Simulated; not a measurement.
# AlClH2O: molecular dynamics, part 2 of 2

Aim: follow the molecule's vibrations and see whether its bonds hold. The start is relaxed first. Runs: 166 steps of 0.5 fs at constant energy, with velocities drawn for 3000 K; 166 steps of 0.25 fs under a Nosé-Hoover thermostat at 2000 K; 166 steps of 0.5 fs under a Langevin thermostat, set from 400 K to 10 K by a schedule.

RKS PBE/cc-pVDZ. Earlier steps stand in the parts before.

## (11) Run 3

166 steps of 0.5 fs under a Langevin thermostat, set from 400 K to 10 K by a schedule, starting from the last frame of an earlier run, with new velocities.

File input.yaml:

```yaml
crystal:
  periodic: [false, false, false]
  atoms:
    - { symbol: Al, position_ang: [0.078807, -0.063258, -0.064533] }
    - { symbol: Cl, position_ang: [0.038973, -0.127314, 2.168605] }
    - { symbol: O, position_ang: [1.298361, -0.424096, -1.181958] }
    - { symbol: H, position_ang: [1.038015, -0.405923, -2.192455] }
    - { symbol: H, position_ang: [-1.557228, 0.366041, -0.394865] }
basis:
  gaussian: { orbitals: cc-pVDZ }
hamiltonian:
  xc: pbe
md:
  timestep: 0.5
  n_steps: 166
  ensemble: nvt_langevin
  temperature: 400.0
  initial_velocities: maxwell_boltzmann
  seed: 617599
  friction: 0.05
  temperature_schedule:
    - { n_steps: 41, end_temperature: 400.0 }
    - { n_steps: 125, end_temperature: 10.0 }
```

Launch:

```bash
> dft run input.yaml --threads 1 --pin off --max-ram 2048MiB --backend cpu --events-out ev --progress --plain --runs-dir out
```

Output (excerpt; [...] marks lines left out):

```text
Warning: RAYON_NUM_THREADS=1 ignored (pool sized by the plan → 1); use --threads N
[...]
Functional definition: PBE
[...]
768 factors; their error is unknown
[...]
mean field -21190.62710522 eV, -778.7411825940 hartree, gradient 2.5e-5 eV, S^2 0.000000; 0 other end points of the search recorded, 0 dependent functions left out
[...]
reference -21190.62714271 eV, -778.7411839717 hartree; 20, 20 occupied and 40, 40 virtual orbitals, 768 factors
md step     0: t =     0.00 fs  T =   320.0 K (target 400.0 K)  F+E_penalty+E_count = -21190.62710522 eV  E_kin = 0.206816 eV  (25 SCF iters)
[...]
md step    21: t =    10.50 fs  T =   315.8 K (target 400.0 K)  F+E_penalty+E_count = -21190.83907861 eV  E_kin = 0.204081 eV  (27 SCF iters)
[...]
md step    42: t =    21.00 fs  T =   354.8 K (target 398.4 K)  F+E_penalty+E_count = -21190.75380310 eV  E_kin = 0.229280 eV  (26 SCF iters)
[...]
md step    63: t =    31.50 fs  T =   373.6 K (target 332.9 K)  F+E_penalty+E_count = -21190.76660679 eV  E_kin = 0.241468 eV  (24 SCF iters)
[...]
md step    82: t =    41.00 fs  T =   357.3 K (target 273.6 K)  F+E_penalty+E_count = -21190.77095190 eV  E_kin = 0.230907 eV  (24 SCF iters)
md step    83: t =    41.50 fs  T =   335.0 K (target 270.5 K)  F+E_penalty+E_count = -21190.77231985 eV  E_kin = 0.216533 eV  (24 SCF iters)
```

## (12) The output, continued: dynamics from the last frame of an earlier run

Output, continued (excerpt; [...] marks lines left out):

```text
md step    84: t =    42.00 fs  T =   287.8 K (target 267.4 K)  F+E_penalty+E_count = -21190.78257923 eV  E_kin = 0.186037 eV  (24 SCF iters)
[...]
md step   104: t =    52.00 fs  T =   257.1 K (target 205.0 K)  F+E_penalty+E_count = -21190.96048493 eV  E_kin = 0.166186 eV  (26 SCF iters)
[...]
md step   124: t =    62.00 fs  T =   252.7 K (target 142.6 K)  F+E_penalty+E_count = -21191.02740998 eV  E_kin = 0.163348 eV  (24 SCF iters)
[...]
md step   144: t =    72.00 fs  T =   170.1 K (target 80.2 K)  F+E_penalty+E_count = -21191.02714263 eV  E_kin = 0.109917 eV  (25 SCF iters)
[...]
md step   164: t =    82.00 fs  T =    98.1 K (target 17.8 K)  F+E_penalty+E_count = -21191.02910256 eV  E_kin = 0.063383 eV  (27 SCF iters)
[...]
md step   165: t =    82.50 fs  T =   100.3 K (target 14.7 K)  F+E_penalty+E_count = -21191.02938101 eV  E_kin = 0.064830 eV  (27 SCF iters)
[...]
md step   166: t =    83.00 fs  T =   108.5 K (target 11.6 K)  F+E_penalty+E_count = -21191.03331537 eV  E_kin = 0.070115 eV  (26 SCF iters)
Total energy: -21191.03335262 eV, -778.7561119106 hartree
Atom 0 at     0.111638    -0.076869    -0.093375 Å, force    -0.255247    -0.232579    -0.122165 eV/Å
Atom 1 at     0.254342    -0.233148     2.016384 Å, force     0.059880     0.069578     0.129023 eV/Å
Atom 2 at     1.489735    -0.440783    -1.066264 Å, force     0.358377    -0.000156    -1.141700 eV/Å
Atom 3 at     1.333968    -0.407796    -2.053056 Å, force     0.188370    -0.026191     1.075526 eV/Å
Atom 4 at    -1.239827     0.139655    -0.864612 Å, force    -0.351381     0.189347     0.059316 eV/Å
Dipole moment:    -0.137380     0.107005    -0.427973 e Å
```

Wall time 3.3 min (1 thread of Arm Neoverse V1, shared host); peak memory 0.11 GiB.

## (13) The trajectory

One step in 12; energies are changes from step 0:

| time (fs) | T (K) | potential energy change (meV/atom) |
| --- | --- | --- |
| 0.0 | 320 | 0.0 |
| 6.0 | 423 | -38.3 |
| 12.0 | 408 | -54.2 |
| 18.0 | 215 | -32.8 |
| 24.0 | 331 | -30.8 |
| 30.0 | 406 | -33.7 |
| 36.0 | 327 | -24.4 |
| 42.0 | 288 | -31.1 |
| 48.0 | 272 | -56.2 |
| 54.0 | 203 | -64.1 |
| 60.0 | 229 | -71.3 |
| 66.0 | 193 | -82.0 |
| 72.0 | 170 | -80.0 |
| 78.0 | 125 | -77.1 |
| 83.0 | 108 | -81.2 |

time (fs), T (K) and a bar:
```
      0.0        320 ##############
      3.5        549 ##############################
      7.0        474 #########################
     11.0        366 ##################
     14.5        386 ###################
     18.0        215 #######
     21.5        426 ######################
     25.5        456 ########################
     29.0        413 #####################
     32.5        288 ############
     36.0        327 ###############
     39.5        322 ###############
     43.5        400 ####################
     47.0        261 ##########
     50.5        193 ######
     54.0        203 ######
     57.5        233 ########
     61.5        271 ###########
     65.0        182 #####
     68.5        142 ##
     72.0        170 ####
     76.0        151 ###
     79.5        130 #
     83.0        108
```

## (14) Positions and forces

Extended XYZ, with forces in eV/Å:

```xyz
5
time_fs=10.5 T=316 dE=-0.2120
Al    0.075   -0.086   -0.022    0.300   -0.140    0.690
Cl    0.082   -0.143    2.177    0.332   -0.054   -0.892
O     1.336   -0.414   -1.213   -1.012    0.284   -1.314
H     0.869   -0.284   -2.126    1.065   -0.291    1.769
H    -1.304    0.284   -0.601   -0.686    0.201   -0.252
5
time_fs=21.0 T=355 dE=-0.1267
Al    0.102   -0.124    0.037   -0.880    0.765   -1.749
Cl    0.124   -0.144    2.170    0.226   -0.127   -0.180
O     1.359   -0.381   -1.205   -0.012   -0.198    1.304
H     0.911   -0.349   -2.067   -0.120    0.057   -0.327
H    -1.275    0.455   -0.844    0.786   -0.497    0.952
5
time_fs=31.0 T=378 dE=-0.1536
Al    0.150   -0.180    0.012   -0.874    0.802    0.842
Cl    0.149   -0.130    2.142    0.402   -0.327    0.100
O     1.346   -0.385   -1.169    1.403   -0.624   -0.029
H     1.006   -0.374   -2.070   -0.108    0.042   -0.600
H    -1.107    0.548   -0.501   -0.823    0.107   -0.314
5
time_fs=41.5 T=335 dE=-0.1452
Al    0.187   -0.159    0.024   -1.021    0.840   -0.339
Cl    0.191   -0.132    2.106    0.584   -0.372    1.033
O     1.380   -0.423   -1.172    1.106   -0.625    1.344
H     1.137   -0.276   -2.072   -0.398    0.233   -1.548
H    -1.187    0.545   -0.297   -0.271   -0.077   -0.490
5
time_fs=52.0 T=257 dE=-0.3334
Al    0.168   -0.111   -0.009   -0.533    0.443   -0.948
Cl    0.228   -0.157    2.081    0.438   -0.233    0.712
O     1.430   -0.455   -1.165    0.124   -0.113    0.468
H     1.255   -0.276   -2.106   -0.089    0.002   -0.012
H    -1.258    0.467   -0.444    0.060   -0.099   -0.219
5
time_fs=62.0 T=253 dE=-0.4003
Al    0.145   -0.083   -0.051   -0.048   -0.077   -0.420
Cl    0.244   -0.178    2.061    0.288   -0.080    0.241
O     1.473   -0.464   -1.144   -0.395    0.290   -0.179
H     1.228   -0.247   -2.080    0.228   -0.203    0.532
H    -1.297    0.308   -0.573   -0.073    0.070   -0.175
5
time_fs=72.5 T=169 dE=-0.3930
Al    0.137   -0.070   -0.079   -0.888   -0.133   -0.045
Cl    0.250   -0.215    2.041    0.124    0.034    0.027
O     1.483   -0.469   -1.096    0.042    0.346   -0.884
H     1.238   -0.228   -2.032    0.390   -0.328    0.673
H    -1.307    0.194   -0.779    0.333    0.081    0.228
5
time_fs=83.0 T=108 dE=-0.4062
Al    0.112   -0.077   -0.093   -0.255   -0.233   -0.122
Cl    0.254   -0.233    2.016    0.060    0.070    0.129
O     1.490   -0.441   -1.066    0.358    0.000   -1.142
H     1.334   -0.408   -2.053    0.188   -0.026    1.075
H    -1.240    0.140   -0.865   -0.351    0.189    0.059
```

Reading of run 3. Under a schedule from 400 to 10 K over 83 fs, the atoms average 127 K over the last tenth of the run. Such a rate, of order 10^16 K/s, is far beyond any furnace or quench, and the atoms lag the set-point. The bonding pattern survives the run.

## (15) What came out

The summary covers parts 1 to 2.

| quantity | value |
| --- | --- |
| relaxation of the start | 6 moves, 0.337 eV lower |
| run 1: length | 166 steps of 0.5 fs |
| run 1: temperature, first and last step | 3000 and 2597 K |
| run 1: temperature, second half | mean 1424 K, from 373 to 2597 K |
| run 1: potential energy, second half | +123 meV/atom from this run's first step |
| run 1: largest change of the total energy | 1.40 meV/atom |
| run 1: bonds formed or broken | 0 |
| run 2: length | 166 steps of 0.25 fs |
| run 2: temperature, first and last step | 2000 and 1078 K |
| run 2: temperature, second half | mean 1207 K, from 949 to 1389 K |
| run 2: potential energy, second half | +64 meV/atom from this run's first step |
| run 2: largest change of the conserved energy | 0.09 meV/atom |
| run 2: bonds formed or broken | 0 |
| run 3: length | 166 steps of 0.5 fs |
| run 3: temperature, first and last step | 320 and 108 K |
| run 3: temperature, second half | mean 204 K, from 98 to 400 K |
| run 3: potential energy, second half | -69 meV/atom from this run's first step |
| run 3: bonds formed or broken | 0 |

Mean temperatures of the second halves: 1424 K, 1207 K, 204 K. No bond formed or broke in any run. Averages from a run of 83 fs with 5 atoms are rough. The nuclei move classically, without zero-point motion, which matters most for hydrogen.
